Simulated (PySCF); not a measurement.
# C5H6S (3-methylthiophene) at 5 levels

Wanted: a comparison of 5 runs (HF/3-21G, B3LYP/6-31G*, PBE0/6-31+G*, CAM-B3LYP/6-311G**, MP2/6-311G**) of C5H6S (3-methylthiophene). Input form: a Python script.

The results are computed with PySCF 2.14.0.

### Step 1. The system as given

C5H6S: 12 atoms, total charge 0, spin state singlet. SMILES: `Cc1ccsc1`. Geometry: relaxed at PBE0-D4/def2-TZVP.

Bond lengths: C1–C2 1.493 Å, C2–C3 1.423 Å, C3–C4 1.362 Å, C4–S5 1.705 Å, C2–C6 1.366 Å, S5–C6 1.706 Å, C1–H7 1.091 Å, C1–H8 1.094 Å, C1–H9 1.094 Å, C3–H10 1.083 Å, C4–H11 1.079 Å, C6–H12 1.080 Å. Some angles: C1–C2–C3 124.0°, C1–C2–C6 124.7°, C3–C2–C6 111.2°, C2–C3–C4 113.2°, C3–C4–S5 111.4°, C4–S5–C6 92.0°, C2–C6–S5 112.3°, C2–C1–H7 111.3°, C2–C1–H8 111.2°, C2–C1–H9 111.2°.

### Step 2. Energy and forces at HF/3-21G (run 1)

The input, job.py:

```python
import pyscf.grad
from pyscf import gto

mol = gto.M(
    atom='''
C     -1.057037    -1.117508     2.888541
C     -0.300277     0.049473     0.433579
C      1.465237    -1.046511    -1.273052
C      1.846867     0.373448    -3.384688
S      0.069372     3.059429    -3.331153
C     -1.201129     2.293561    -0.467953
H     -2.438087     0.049756     3.877264
H     -1.892958    -2.985238     2.600301
H      0.574949    -1.362682     4.132321
H      2.411801    -2.828674    -0.931994
H      3.076909    -0.020163    -4.963214
H     -2.555703     3.535111     0.420029
''',
    basis='3-21g',
    spin=0,
    max_memory=1860,
    verbose=4,
    unit='bohr',
)

hf = mol.RHF()
hf.conv_tol = 1e-10
hf.kernel()
if not hf.converged:
    hf = hf.newton().run(hf.mo_coeff, hf.mo_occ)

e_tot = hf.e_tot
print('Final energy', e_tot)
grad = hf.Gradients().kernel()
hf.analyze()
```

On the command line:

```console
OMP_NUM_THREADS=1 python job.py
```

Log:

```text
PySCF version 2.14.0

[... 87 lines left out ...]
DFT Exchange-Correlation Energy =      -52.973711842399609
[... 11 lines left out ...]
MO #10  energy= -6.6064983660592   occ= 2
[... 9 lines left out ...]
MO #20  energy= -0.568905645235426 occ= 2
[... 9 lines left out ...]
MO #30  energy= 0.271334051177189  occ= 0
[... 9 lines left out ...]
MO #40  energy= 0.64731610876243   occ= 0
[... 9 lines left out ...]
MO #50  energy= 1.04033358732323   occ= 0
[... 9 lines left out ...]
MO #60  energy= 1.34007431113436   occ= 0
[... 9 lines left out ...]
MO #70  energy= 2.29877850918861   occ= 0
[... 85 lines left out ...]
Dipole moment(X, Y, Z, Debye):  0.08203, -0.94361,  0.86078
```

Run time: 2.6 s. Hardware: 1 thread of Arm Neoverse V2, shared host; peak memory 0.14 GiB.

### Step 3. Energy and forces at B3LYP/6-31G(d) (spherical functions) (run 2)

The input, calc.py:

```python
# Cc1ccsc1
import pyscf.grad
from pyscf import gto, dft

molecule = gto.M(
    atom='''
C       -0.559360      -0.591360       1.528550
C       -0.158900       0.026180       0.229440
C        0.775370      -0.553790      -0.673670
C        0.977320       0.197620      -1.791100
S        0.036710       1.618980      -1.762770
C       -0.635610       1.213700      -0.247630
H       -1.290180       0.026330       2.051760
H       -1.001710      -1.579720       1.376020
H        0.304250      -0.721100       2.186730
H        1.276270      -1.496870      -0.493190
H        1.628230      -0.010670      -2.626420
H       -1.352420       1.870700       0.222270
''',
    basis='6-31g*',
    charge=0,
    verbose=3,
    spin=0,
    max_memory=1860,
)

mf = dft.RKS(molecule, xc='b3lyp')
mf.grids.level = 5
mf.conv_tol = 1e-10
mf.kernel()
if not mf.converged:
    mf = mf.newton().run(mf.mo_coeff, mf.mo_occ)

energy = mf.e_tot
print('E = %.10f Eh' % energy)
grad = mf.Gradients().kernel()
mf.analyze()
```

On the command line:

```console
OMP_NUM_THREADS=1 python calc.py
```

Log:

```text
converged SCF energy = -592.313640986699
[... 13 lines left out ...]
MO #4   energy= -10.1858484324847  occ= 2
[... 11 lines left out ...]
MO #16  energy= -0.537892395273603 occ= 2
[... 11 lines left out ...]
MO #28  energy= 0.0446386709825441 occ= 0
[... 11 lines left out ...]
MO #40  energy= 0.318587108365626  occ= 0
[... 11 lines left out ...]
MO #52  energy= 0.654234692054669  occ= 0
[... 11 lines left out ...]
MO #64  energy= 0.912543040853762  occ= 0
[... 11 lines left out ...]
MO #76  energy= 1.45291875547349   occ= 0
[... 11 lines left out ...]
MO #88  energy= 2.16846944877711   occ= 0
[... 11 lines left out ...]
MO #100 energy= 3.07302457821287   occ= 0
[... 13 lines left out ...]
Dipole moment(X, Y, Z, Debye):  0.03721, -0.64557,  0.61984
```

It took 51 s on 1 thread of Arm Neoverse V2, shared host; peak memory 1 GiB.

### Step 4. Energy and forces at PBE0/6-31+G(d) (spherical functions) (run 3)

The input, geometry.xyz:

```xyz
12
C5H6S
C     -0.559360    -0.591360     1.528550
C     -0.158900     0.026180     0.229440
C      0.775370    -0.553790    -0.673670
C      0.977320     0.197620    -1.791100
S      0.036710     1.618980    -1.762770
C     -0.635610     1.213700    -0.247630
H     -1.290180     0.026330     2.051760
H     -1.001710    -1.579720     1.376020
H      0.304250    -0.721100     2.186730
H      1.276270    -1.496870    -0.493190
H      1.628230    -0.010670    -2.626420
H     -1.352420     1.870700     0.222270
```

The input, run.py:

```python
# Cc1ccsc1
from pyscf import gto, dft

mol = gto.Mole()
mol.atom = 'geometry.xyz'
mol.max_memory = 1860
mol.verbose = 3
mol.basis = '6-31+g*'
mol.charge = 0
mol.build()

ks = dft.RKS(mol)
ks.xc = 'pbe0'
ks.conv_tol = 1e-10
ks.grids.level = 5
ks.kernel()
if not ks.converged:
    ks = ks.newton().run(ks.mo_coeff, ks.mo_occ)

energy = ks.e_tot
print(f'total energy: {energy:.8f} hartree')
grad = ks.nuc_grad_method().kernel()
ks.analyze()
```

On the command line:

```console
OMP_NUM_THREADS=1 python run.py
```

Log:

```text
converged SCF energy = -591.935939360218
[... 13 lines left out ...]
MO #4   energy= -10.2449557782558  occ= 2
[... 14 lines left out ...]
MO #19  energy= -0.438709695529035 occ= 2
[... 14 lines left out ...]
MO #34  energy= 0.0662868009740588 occ= 0
[... 14 lines left out ...]
MO #49  energy= 0.186744493830564  occ= 0
[... 14 lines left out ...]
MO #64  energy= 0.485111406623612  occ= 0
[... 14 lines left out ...]
MO #79  energy= 0.840216685603982  occ= 0
[... 14 lines left out ...]
MO #94  energy= 1.1986073341129    occ= 0
[... 14 lines left out ...]
MO #109 energy= 2.0249678689885    occ= 0
[... 14 lines left out ...]
MO #124 energy= 3.09897438958924   occ= 0
[... 13 lines left out ...]
Dipole moment(X, Y, Z, Debye):  0.01595, -0.65494,  0.66429
```

Wall time 71 s (1 thread of Arm Neoverse V2, shared host); peak memory 1.3 GiB.

Run 4 isn't shown in full; the table further down has it.

### Step 5. Energy and forces at MP2/6-311G(d,p) (run 5)

The input, calc.py:

```python
import pyscf.grad
from pyscf import gto, mp

mol = gto.M(
    atom='''
C     -1.057037    -1.117508     2.888541
C     -0.300277     0.049473     0.433579
C      1.465237    -1.046511    -1.273052
C      1.846867     0.373448    -3.384688
S      0.069372     3.059429    -3.331153
C     -1.201129     2.293561    -0.467953
H     -2.438087     0.049756     3.877264
H     -1.892958    -2.985238     2.600301
H      0.574949    -1.362682     4.132321
H      2.411801    -2.828674    -0.931994
H      3.076909    -0.020163    -4.963214
H     -2.555703     3.535111     0.420029
''',
    charge=0,
    max_memory=1860,
    verbose=3,
    basis='6-311g**',
    unit='bohr',
)

mf = mol.RHF()
mf.conv_tol = 1e-10
mf.kernel()
if not mf.converged:
    mf = mf.newton().run(mf.mo_coeff, mf.mo_occ)

pt = mp.MP2(mf, frozen=10).run()
e_tot = pt.e_tot
print('E = %.10f Eh' % e_tot)
grad = pt.Gradients().kernel()
mf.analyze()
```

On the command line:

```console
OMP_NUM_THREADS=1 python calc.py
```

Log:

```text
converged SCF energy = -590.393330451403
[... 19 lines left out ...]
MO #8   energy= -6.66184016193173  occ= 2
[... 17 lines left out ...]
MO #26  energy= -0.320499598604202 occ= 2
[... 17 lines left out ...]
MO #44  energy= 0.49053508829047   occ= 0
[... 17 lines left out ...]
MO #62  energy= 0.893280545784355  occ= 0
[... 17 lines left out ...]
MO #80  energy= 1.55560749821642   occ= 0
[... 17 lines left out ...]
MO #98  energy= 2.08150469716244   occ= 0
[... 17 lines left out ...]
MO #116 energy= 2.75381977915184   occ= 0
[... 17 lines left out ...]
MO #134 energy= 3.7381129003505    occ= 0
[... 17 lines left out ...]
MO #152 energy= 192.284184927545   occ= 0
[... 13 lines left out ...]
Dipole moment(X, Y, Z, Debye):  0.06806, -0.80023,  0.73239
```

It took 64 s on 1 thread of Arm Neoverse V2, shared host; peak memory 2 GiB.

### Step 6. The series

| run | level | integration grid | frozen core orbitals | energy (Eh) | dipole moment (D) of the reference | HOMO energy (eV) | LUMO energy (eV) | wall time |
| --- | --- | --- | --- | --- | --- | --- | --- | --- |
| 1 | HF/3-21G | – | – | -587.287125 | 1.28 | -8.87 | 3.74 | 2.6 s |
| 2 | B3LYP/6-31G* (spherical functions) | 5 | – | -592.313641 | 0.90 | -6.17 | 0.03 | 51 s |
| 3 | PBE0/6-31+G* (spherical functions) | 5 | – | -591.935939 | 0.93 | -6.66 | -0.19 | 71 s |
| 4 | CAM-B3LYP/6-311G** | 5 | – | -592.270587 | 0.89 | -7.88 | 1.04 | 2.6 min |
| 5 | MP2/6-311G** | – | 10 | -591.236030 | 1.09 | -8.72 | 3.53 | 64 s |

### Step 7. Results

| quantity | value |
| --- | --- |
| run 5: total energy | -591.23603 Eh |
| run 5: dipole moment (Hartree–Fock density) | 1.09 D |
| run 5: HOMO energy (Hartree–Fock orbitals) | -8.72 eV |
| run 5: LUMO energy (Hartree–Fock orbitals) | 3.53 eV |
| run 5: HOMO–LUMO gap (Hartree–Fock orbitals) | 12.25 eV |
| run 5: correlation energy (10 core orbitals frozen) | -842.7 mEh |
| run 5: largest force on an atom | 0.770 eV/Å |

**Reading.** Over runs 1, 2, 3, 4 the dipole moment (its size) runs from 0.89 D (CAM-B3LYP/6-311G**) to 1.28 D (HF/3-21G). The two ends differ in method and basis. Over runs 1, 2, 3, 4 the HOMO–LUMO gap runs from 6.20 eV (B3LYP/6-31G*) to 12.61 eV (HF/3-21G). Totals of different functionals can't be ranked against each other. All runs together took 5.7 min, the longest 2.6 min.
